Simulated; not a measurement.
Input file:

```yaml
crystal:
  periodic: [false, false, false]
  atoms:
    - {symbol: B, position_ang: [-2.312303, 0.000000, 0.000000]}
    - {symbol: H, position_ang: [-2.909036, 1.033571, 0.000000]}
    - {symbol: H, position_ang: [-2.909036, -1.033571, 0.000000]}
    - {symbol: H, position_ang: [-0.329303, 0.000000, 0.000000]}
    - {symbol: Si, position_ang: [1.110697, 0.000000, 0.000000]}
basis:
  gaussian: {orbitals: cc-pVDZ, fitting: {mean_field: def2-universal-jkfit}}
magnetization: {spin_polarized: false, initial_magnetization: 2}
correlation: {method: bccd_t, electrons: outside_noble_gas}
```

```sh
$ dft run in.yaml --threads 1 --pin off --events-out ev --progress --plain --max-ram 2393MiB
```

Q: Roughly how long does this take on 1 thread of Arm Neoverse V1, shared host, and how much host memory?

A: 7 s wall and 0.2 GiB.

```
257 factors; integrals over basis functions are off by at most 2.7e-1 eV
mean field evaluation 1: about -8573.7272 eV, gradient 1.2e1 eV
mean field evaluation 2: about -8574.4605 eV, gradient 4.2e0 eV
mean field evaluation 4: about -8574.7061 eV, gradient 1.4e0 eV
mean field evaluation 8: about -8574.7898 eV, gradient 1.7e-3 eV
mean field evaluation 16: about -8574.7895 eV, gradient 8.1e-2 eV
mean field evaluation 32: about -8571.9910 eV, gradient 1.9e1 eV
mean field evaluation 64: about -8575.3615 eV, gradient 1.7e0 eV
mean field evaluation 96: about -8575.7384 eV, gradient 5.7e-2 eV
mean field evaluation 128: about -8574.6808 eV, gradient 2.2e0 eV
mean field evaluation 160: about -8569.7428 eV, gradient 1.3e-1 eV
mean field evaluation 192: about -8574.8830 eV, gradient 1.5e-2 eV
mean field evaluation 224: about -8572.0494 eV, gradient 8.5e-2 eV
mean field evaluation 256: about -8574.9576 eV, gradient 1.3e-1 eV
mean field evaluation 288: about -8569.7624 eV, gradient 3.3e-3 eV
mean field evaluation 320: about -8575.7060 eV, gradient 4.9e-2 eV
mean field evaluation 352: about -8574.7898 eV, gradient 2.2e-2 eV
mean field evaluation 384: about -8571.9805 eV, gradient 1.3e-2 eV
mean field -8575.73870430 eV, -315.1525845385 hartree, gradient 1.4e-6 eV, S^2 2.000000; 18 other end points of the search recorded, 0 dependent functions left out
mean field evaluation 416: about -8575.9146 eV, gradient 6.6e-2 eV
mean field evaluation 448: about -8575.8756 eV, gradient 1.2e0 eV
mean field evaluation 480: about -8575.1213 eV, gradient 2.3e-4 eV
mean field evaluation 512: about -8574.9747 eV, gradient 2.6e0 eV
determinant -8575.73870430 eV, -315.1525845385 hartree, with singles and doubles -8580.88446057 eV, -315.3416875935 hartree
determinant -8575.70601323 eV, -315.1513831641 hartree, with singles and doubles -8580.85104321 eV, -315.3404595281 hartree
determinant -8574.95798456 eV, -315.1238936172 hartree, with singles and doubles -8580.33188315 eV, -315.3213807479 hartree
determinant -8574.88297257 eV, -315.1211369775 hartree, with singles and doubles -8580.17267457 eV, -315.3155299405 hartree
determinant -8574.78977739 eV, -315.1177121180 hartree, with singles and doubles -8580.45026299 eV, -315.3257311266 hartree
determinant -8575.73870430 eV, -315.1525845385 hartree, with singles and doubles -8580.88423328 eV, -315.3416792409 hartree
determinant -8575.70601323 eV, -315.1513831641 hartree, with singles and doubles -8580.85083281 eV, -315.3404517961 hartree
determinant -8574.78977739 eV, -315.1177121180 hartree, with singles and doubles -8580.45710342 eV, -315.3259825078 hartree
6 core orbitals not correlated: weight in the atoms' cores, before any rotation towards them, 1.000 or more for the frozen orbitals, at most 0.000 for the correlated occupied ones
reference -8575.73870430 eV, -315.1525845385 hartree; 6, 4 occupied and 35, 37 virtual orbitals, 257 factors
second order -3.83859012 eV of doubles, -0.09906446 eV of singles
cycle   1  -5.14776599 eV  change   -2.2e-3 eV  update   4.5e-3
cycle   2  -5.14482250 eV  change    2.9e-3 eV  update   1.7e-3
cycle   3  -5.14390875 eV  change    9.1e-4 eV  update   8.4e-4
cycle   4  -5.14413799 eV  change   -2.3e-4 eV  update   3.0e-4
cycle   5  -5.14419108 eV  change   -5.3e-5 eV  update   1.1e-4
cycle   6  -5.14418213 eV  change    8.9e-6 eV  update   4.4e-5
cycle   7  -5.14418833 eV  change   -6.2e-6 eV  update   1.9e-5
cycle   8  -5.14419177 eV  change   -3.4e-6 eV  update   7.2e-6
perturbative correction -0.10386817 eV, -0.0038170850 hartree
Total energy: -8580.98676424 eV, -315.3454471842 hartree
```
